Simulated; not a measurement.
I need a rigid scan of one bond angle of CH3FO2, SMILES OC(O)F. Use the Python package of the program (0.2.0). Settings (for the species named): PBE, cc-pVDZ basis, multiplicity 1.

| atom | x (Å) | y (Å) | z (Å) |
| --- | --- | --- | --- |
| O | -0.6487 | 0.1295 | -1.0362 |
| C | -0.2324 | -0.0493 | 0.2511 |
| O | 1.1129 | 0.2014 | 0.2757 |
| F | -0.2998 | -1.3525 | 0.5089 |
| H | -0.6318 | 1.1279 | -1.1786 |
| H | -0.7739 | 0.5622 | 0.9902 |
| H | 1.5349 | -0.6873 | 0.1431 |

The script, `ch3fo2_bend.py`:
```python
"""Bending curve of CH3FO2."""

import warnings

import dft as az
from ase import Atoms

warnings.simplefilter("ignore", az.DeckWarning)

atoms = Atoms(["O", "C", "O", "F", "H", "H", "H"], positions=[
    [-0.6487, 0.1295, -1.0362],
    [-0.2324, -0.0493, 0.2511],
    [1.1129, 0.2014, 0.2757],
    [-0.2998, -1.3525, 0.5089],
    [-0.6318, 1.1279, -1.1786],
    [-0.7739, 0.5622, 0.9902],
    [1.5349, -0.6873, 0.1431],
])

# start the scan from a relaxed geometry
first = (
    az.Crystal.molecule_from_ase(atoms).calculation()
    .basis(gaussian="cc-pVDZ")  # atom-centred Gaussian functions
    .functional("pbe")
    .relax(force_tolerance=0.02, max_steps=80)
)
atoms.positions = first.run(threads=1).report["positions_ang"]

rows = []
for angle in [90, 100, 110, 120, 135, 150, 165, 179]:
    bent = atoms.copy()
    bent.set_angle(1, 2, 6, angle, indices=[6])
    job = (
        az.Crystal.molecule_from_ase(bent).calculation()
        .basis(gaussian="cc-pVDZ")
        .functional("pbe")
    )
    rows.append((angle, job.run(threads=1).report["free_energy_ev"]))
floor = min(e for _, e in rows)
for angle, e in rows:
    print(f"angle C1-O2-H6 = {angle:3d} deg   {1000 * (e - floor):9.1f} meV")
```

```console
$ python ch3fo2_bend.py
angle C1-O2-H6 =  90 deg       172.5 meV
angle C1-O2-H6 = 100 deg         4.3 meV
angle C1-O2-H6 = 110 deg         0.0 meV
angle C1-O2-H6 = 120 deg       123.9 meV
angle C1-O2-H6 = 135 deg       473.5 meV
angle C1-O2-H6 = 150 deg       902.5 meV
angle C1-O2-H6 = 165 deg      1264.3 meV
angle C1-O2-H6 = 179 deg      1425.5 meV
```

The scan is rigid, and the energies are electronic, in a modest basis. The zero is the lowest point of the grid, which needn't be the minimum. Finished in 32 s on 1 thread of Arm Neoverse V1, on a shared host, peak memory 0.21 GiB.
